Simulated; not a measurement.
A nudged elastic band was laid between two geometries of BH3O + FH (7 atoms, charge 0, multiplicity 1).

Method: RKS BLYP-D4/def2-mTZVP.

```
movable images  : 7
climbing image  : yes
spring          : 5.0 eV/Å²
optimiser       : quadratic models (default)
start path      : through a guess of the saddle point
force threshold : 0.05 eV/Å
iteration limit : 60
end points      : relaxed
```

Image 0:

```xyz
7
Properties=species:S:1:pos:R:3
B -0.334 -0.494 -0.253
H -0.761 0.191 0.656
O 0.939 -0.352 -0.690
H 1.451 0.336 -0.210
H -1.035 -1.306 -0.777
F 1.226 1.709 1.306
H 0.339 1.367 1.359
```

Image 8:

```xyz
7
Properties=species:S:1:pos:R:3
B 0.388 0.223 -0.747
H -0.839 0.598 2.813
O 1.616 -0.340 -0.577
H 1.633 -1.292 -0.791
H -0.574 -0.379 -1.126
F 0.274 1.533 -0.473
H -0.674 1.106 2.291
```

**Question.** Which bonds break or form, and what moves?

**Answer.** Bonds broken: B1–H2, F6–H7. Bonds formed: B1–F6, H2–H7. BH3O + FH becomes BFH2O + H2.

**Question.** Give the energies along the band, and the barrier.

**Answer.** The forces met the threshold. The highest image is number 3 of 0 to 8, 24.2 kcal/mol above the first end and 55.2 kcal/mol above the last; the last end lies 31.0 kcal/mol below the first. The profile has 2 maxima (images 3, 6) with wells between them (image 5): this band takes more than one step, which may be the mechanism or a detour left from its start path. A structure lower than the last end lies on the path between it and the top, so the climb from that side starts below the end, which may itself be a saddle point or a shallow side well. Neighbouring images differ by up to 2.3 eV, so the band resolves the path poorly. A vibrational analysis at the climbing image gives one clearly imaginary mode, 1142i cm⁻¹: a first-order saddle point. The orbitals stay closed-shell, which can raise the energy where a bond breaks towards radicals; this wasn't checked here.

```json
{"image": "0", "path coordinate (Å)": "0.00", "energy (kcal/mol)": "0.0", "B1–H2 (Å)": "1.22", "F6–H7 (Å)": "0.95", "B1–F6 (Å)": "3.12"}
{"image": "1", "path coordinate (Å)": "1.09", "energy (kcal/mol)": "2.1", "B1–H2 (Å)": "1.21", "F6–H7 (Å)": "0.95", "B1–F6 (Å)": "3.15"}
{"image": "2", "path coordinate (Å)": "2.19", "energy (kcal/mol)": "3.6", "B1–H2 (Å)": "1.22", "F6–H7 (Å)": "0.95", "B1–F6 (Å)": "2.81"}
{"image": "3", "path coordinate (Å)": "3.28", "energy (kcal/mol)": "24.2", "B1–H2 (Å)": "1.37", "F6–H7 (Å)": "1.20", "B1–F6 (Å)": "1.74"}
{"image": "4", "path coordinate (Å)": "4.66", "energy (kcal/mol)": "-29.7", "B1–H2 (Å)": "2.55", "F6–H7 (Å)": "2.43", "B1–F6 (Å)": "1.36"}
{"image": "5", "path coordinate (Å)": "6.04", "energy (kcal/mol)": "-31.5", "B1–H2 (Å)": "3.64", "F6–H7 (Å)": "3.43", "B1–F6 (Å)": "1.35"}
{"image": "6", "path coordinate (Å)": "7.42", "energy (kcal/mol)": "-23.0", "B1–H2 (Å)": "3.70", "F6–H7 (Å)": "3.92", "B1–F6 (Å)": "1.35"}
{"image": "7", "path coordinate (Å)": "8.81", "energy (kcal/mol)": "-31.0", "B1–H2 (Å)": "3.33", "F6–H7 (Å)": "4.02", "B1–F6 (Å)": "1.34"}
{"image": "8", "path coordinate (Å)": "10.19", "energy (kcal/mol)": "-31.0", "B1–H2 (Å)": "3.79", "F6–H7 (Å)": "2.95", "B1–F6 (Å)": "1.34"}
```

**Question.** What is the geometry of the highest image?

**Answer.** 
```xyz
7
Properties=species:S:1:pos:R:3:forces:R:3
B -0.057 0.060 -0.072 0.00 0.00 -0.01
H -0.142 -0.221 1.262 0.00 0.00 0.00
O 1.026 -0.474 -0.713 0.00 0.00 0.00
H 1.878 -0.414 -0.240 0.00 0.00 0.00
H -1.133 0.022 -0.570 0.00 0.00 0.00
F 0.228 1.687 0.481 0.00 0.00 0.00
H 0.025 0.790 1.244 0.00 0.00 0.00
```

The band took 38 iterations and about 6 core-minutes.

Time of the run: 5.5 min on 1 thread of Arm Neoverse V2, on a shared host, peak memory 0.12 GiB.
